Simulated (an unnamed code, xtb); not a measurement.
## C6H10: 12 structures ranked

12 gas-phase structures of C6H10, from a drawn sample of its isomers (lower ones may exist). Each was relaxed with GFN2-xTB; where two conformers were screened, the lower at r2SCAN-D4/def2-SVP//GFN2-xTB is listed:

A. `C=CCCC=C`, a singlet
B. `C[C@@H]1C=CCC1`, a singlet
C. `C=C=CCCC`, a singlet
D. `C1=CCCCC1`, a singlet
E. `C/C=C\C1CC1`, a singlet
F. `C#CCCCC`, a singlet
G. `CC(C)=C1CC1`, a singlet
H. `CC1CC=CC1`, a singlet
I. `CC1=CCCC1`, a singlet
J. `C=C1CC[C@@H]1C`, a singlet
K. `C[C@@H]1C=C[C@@H]1C`, a singlet
L. `CCC#CCC`, a singlet

Q: Estimate their order in r2SCAN-D4/def2-SVP//GFN2-xTB energy at these geometries, lowest first.

A: Calculated order at r2SCAN-D4/def2-SVP//GFN2-xTB: D (0.0), I (6.2), H (19.9), B (20.5), E (106.4), J (107.3), A (117.8), K (121.8), G (129.6), L (138.6), C (140.3), F (163.0) kJ/mol. Less than 1 kcal/mol parts H and B; E and J; A and K; L and C, so the order within those pairs means little.

Energies above the lowest of each column, in kJ/mol; the last columns are at r2SCAN-D4/def2-SVP geometries and were run for some of them only (a dash: not run or not comparable):

```
structure  GFN2-xTB  HF/STO-3G  r2SCAN-D4/def2-SVP//GFN2-xTB  r2SCAN-D4/def2-SVP  CCSD(T)/def2-SVP + ΔMP2/def2-TZVPP
        D       2.2        0.0                           0.0                 0.0                                 0.0
        I       0.0        1.3                           6.2                 5.7                                 3.6
        H      11.4       19.0                          19.9                19.2                                12.4
        B      13.0       17.0                          20.5                19.6                                12.5
        E     105.8      187.2                         106.4               106.7                               109.0
        J      74.9      116.5                         107.3               102.8                                98.7
        A     150.3      231.1                         117.8               116.2                                95.6
        K     108.4      149.9                         121.8                   –                                   –
        G     113.2      203.1                         129.6                   –                                   –
        L     125.1      167.2                         138.6                   –                                   –
        C     157.2      245.1                         140.3                   –                                   –
        F     149.3      193.7                         163.0                   –                                   –
```

CCSD(T)/def2-SVP + ΔMP2/def2-TZVPP has D and I within 1 kcal/mol of each other at the bottom, and every level picks one of them. CCSD(T)/def2-SVP + ΔMP2/def2-TZVPP orders those it was run on as D (0.0), I (3.6), H (12.4), B (12.5), A (95.6), J (98.7), E (109.0) kJ/mol. Less than 1 kcal/mol parts D and I; H and B; A and J, so the order within those pairs means little. Flexible structures stand in one conformer each, not always the lowest. Frequencies (GFN2-xTB) were run for A, B, D, E, H, I, J alone. ΔMP2 is the change of the MP2 energy from the smaller to the larger basis.

Over these structures GFN2-xTB departs from r2SCAN-D4/def2-SVP//GFN2-xTB by 11.9 kJ/mol on average once a common shift is removed. The r2SCAN-D4/def2-SVP//GFN2-xTB energy: about 1.5 s on a shared host (unnamed code, xtb 6.7.1).

Hardware for the timed runs behind this: 4 threads of Arm Neoverse V1. The machines were shared with other jobs. The unnamed code was a development build.
